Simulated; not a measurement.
We consider rock-salt RbI, described by B3LYP (VWN-RPA form) (PAW).

Run with plane-wave cutoff 460 eV, 6×6×6 k mesh, Fermi–Dirac smearing 0.01 eV, scalar-relativistic PAW data made under PBE.

On both sides of the equilibrium volume: at 53.408 Å³/atom the pressure is 0.15 GPa and the direct gap at Γ 5.043 eV; at 55.599 Å³/atom they are -0.20 GPa and 4.953 eV. The fitted bulk modulus is 8.89 GPa.

**Question.** Work out the volume deformation potential of this gap and its pressure coefficient, in two ways.

**Answer.** a_V = dE_g/d ln V = (4.953 − 5.043)/ln(55.599/53.408) = -2.24 eV. Since dP = −B d ln V, dE_g/dP = −a_V/B = 252 meV/GPa. Straight from the pressures: (5.043 − 4.953)/(0.15 − (-0.20)) = 257 meV/GPa. At this level and over this range the gap at Γ widens under pressure.

Spin–orbit coupling is not included; with these elements it can move the gap by several tenths of an eV or more.
